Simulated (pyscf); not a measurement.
A first-order saddle from PySCF, ωB97X-D3(BJ)/def2-SVP:

```xyz
12

N     -1.9250    -1.7453     1.6624
In    -0.9605     0.0228     1.5995
H     -1.8263    -2.3645     0.8630
H     -2.8813    -1.7770     2.0025
H      0.9888    -0.4054     1.2269
H     -1.1200     1.4563     2.5024
O     -0.2343     0.3693    -0.4432
Si    -0.2749     1.5724    -1.5901
H      0.6793    -0.0679     0.3327
H     -1.6609     2.1264    -1.6630
H      0.1056     1.0429    -2.9314
H      0.6593     2.6856    -1.2393
```
Charge 0, spin multiplicity 1.

Surface: singlet, charge 0. Lowest wavenumbers (cm⁻¹): 1281i, 37, 49, 87, 124.

Question: Name the species on either side of this saddle.

Answer: H₂N–InH₂ + HO–SiH₃ <-> H₂N–InH–O–SiH₃ + H₂, a four-centre exchange read from left to right: H–In, H–O broken and In–O, H–H formed. At ωB97M-D3(BJ)/def2-TZVP it lies +14.7 kcal/mol from the left side and +21.5 kcal/mol from the right (each side as separated species at their lowest minima found). On the reactant side the descent ends in an adduct with a N–Si, In–O contact (not fully relaxed), 15.6 kcal/mol under the separated species and 27.3 kcal/mol under the saddle at ωB97X-D3(BJ)/def2-TZVP. What is counted as formed (In–O) is already present as a longer contact in the reactant adduct; forming that adduct is a step of its own. At the saddle there is also a short H–In contact that neither side keeps. At ωB97X-D3(BJ)/def2-TZVP the barrier from the zero used here is 11.7 kcal/mol. One saddle was located; it need not be the lowest between these sides. Elements past Kr carry the def2 core potentials, without spin-orbit coupling.
